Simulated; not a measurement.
All values below come from frozen-core CCSD(T)/cc-pVTZ // B3LYP-D3(BJ)/def2-TZVP. The geometry is that of the parent before the electron was removed. Warnings of the run: other_roots.

Input:
```yaml
crystal:
  periodic: [false, false, false]
  atoms:
    - { symbol: F, position_ang: [1.254075, 0.213934, -0.343149] }
    - { symbol: C, position_ang: [-0.030549, -0.071666, 0.0071] }
    - { symbol: F, position_ang: [-0.694194, 1.099515, 0.213037] }
    - { symbol: H, position_ang: [-0.021383, -0.637548, 0.940225] }
    - { symbol: H, position_ang: [-0.507949, -0.604235, -0.817212] }
basis:
  gaussian: { orbitals: cc-pVTZ }
correlation:
  method: ccsd_t
total_charge: 1
magnetization:
  spin_polarized: true
  initial_magnetization: 1
```

Output:

```
WARN dft: RAYON_NUM_THREADS=2 ignored (pool sized by the plan → 2); use --threads N
Functional definition: HF
706 factors; integrals over basis functions are off by at most 9.6e-4 eV
mean field evaluation 1: about -6457.5318 eV, gradient 4.0e1 eV
mean field evaluation 2: about -6457.5348 eV, gradient 4.0e1 eV
mean field evaluation 4: about -6462.5405 eV, gradient 2.5e0 eV
mean field evaluation 8: about -6462.6050 eV, gradient 2.5e-1 eV
mean field evaluation 16: about -6462.6074 eV, gradient 4.2e-3 eV
mean field evaluation 32: about -6462.9756 eV, gradient 3.2e-3 eV
mean field evaluation 64: about -6462.6072 eV, gradient 1.1e-1 eV
mean field evaluation 96: about -6462.7789 eV, gradient 8.8e-1 eV
mean field evaluation 128: about -6461.6542 eV, gradient 6.3e-2 eV
mean field evaluation 160: about -6462.3770 eV, gradient 4.5e-2 eV
mean field evaluation 192: about -6462.2497 eV, gradient 1.9e0 eV
mean field evaluation 224: about -6460.2333 eV, gradient 1.6e-1 eV
mean field evaluation 256: about -6457.7728 eV, gradient 2.7e-1 eV
mean field evaluation 288: about -6461.6536 eV, gradient 6.7e-2 eV
mean field evaluation 320: about -6461.0909 eV, gradient 4.0e-3 eV
mean field evaluation 352: about -6461.0909 eV, gradient 2.9e-2 eV
mean field evaluation 384: about -6461.8591 eV, gradient 5.6e0 eV
mean field evaluation 416: about -6462.9187 eV, gradient 1.2e0 eV
mean field evaluation 448: about -6461.4252 eV, gradient 2.2e0 eV
mean field evaluation 480: about -6461.6538 eV, gradient 5.3e-6 eV
mean field -6462.97559183 eV, -237.5099722374 hartree, gradient 2.1e-6 eV, S^2 0.763236; 15 other end points of the search recorded, 0 dependent functions left out
determinant -6462.97559183 eV, -237.5099722374 hartree, with singles and doubles -6481.06316090 eV, -238.1746781406 hartree
determinant -6462.60735058 eV, -237.4964396211 hartree, with singles and doubles -6481.26569556 eV, -238.1821211523 hartree
determinant -6462.37707399 eV, -237.4879771125 hartree, with singles and doubles -6479.65338059 eV, -238.1228696700 hartree
determinant -6461.65377831 eV, -237.4613964866 hartree, with singles and doubles -6479.66691428 eV, -238.1233670239 hartree
determinant -6461.09090833 eV, -237.4407113965 hartree, with singles and doubles -6479.38921586 eV, -238.1131617953 hartree
determinant -6460.23289986 eV, -237.4091801668 hartree, with singles and doubles -6478.88859369 eV, -238.0947642695 hartree
determinant -6462.97559183 eV, -237.5099722374 hartree, with singles and doubles -6481.06010116 eV, -238.1745656972 hartree
determinant -6462.60735058 eV, -237.4964396211 hartree, with singles and doubles -6481.22873405 eV, -238.1807628418 hartree
determinant -6462.97559183 eV, -237.5099722374 hartree, with singles and doubles -6481.20451269 eV, -238.1798727232 hartree
determinant -6462.60735058 eV, -237.4964396211 hartree, with singles and doubles -6481.23100414 eV, -238.1808462660 hartree
3 core orbitals not correlated
reference -6462.60735058 eV, -237.4964396211 hartree; 10, 9 occupied and 105, 106 virtual orbitals, 706 factors
second order -18.61906294 eV of doubles, -0.00000000 eV of singles
cycle   1  -17.99012145 eV  change    5.4e-1 eV  update   1.1e-1
cycle   2  -18.50981430 eV  change   -5.2e-1 eV  update   3.8e-2
cycle   3  -18.64184320 eV  change   -1.3e-1 eV  update   2.2e-2
cycle   4  -18.62325316 eV  change    1.9e-2 eV  update   8.3e-3
cycle   5  -18.62138358 eV  change    1.9e-3 eV  update   4.5e-3
cycle   6  -18.62404795 eV  change   -2.7e-3 eV  update   1.6e-3
cycle   7  -18.62352585 eV  change    5.2e-4 eV  update   5.2e-4
cycle   8  -18.62369078 eV  change   -1.6e-4 eV  update   2.0e-4
cycle   9  -18.62366917 eV  change    2.2e-5 eV  update   5.9e-5
cycle  10  -18.62363510 eV  change    3.4e-5 eV  update   2.1e-5
cycle  11  -18.62365373 eV  change   -1.9e-5 eV  update   7.4e-6
cycle  12  -18.62365668 eV  change   -3.0e-6 eV  update   2.4e-6
perturbative correction -0.75362588 eV, -0.0276952404 hartree
WARN: these amplitudes may be one of several solutions (largest doubles amplitude 0.04, level shift 0.29 eV)
Total energy: -6481.98463315 eV, -238.2085416211 hartree
```

Cost: around 3.0 core-minutes (rough).
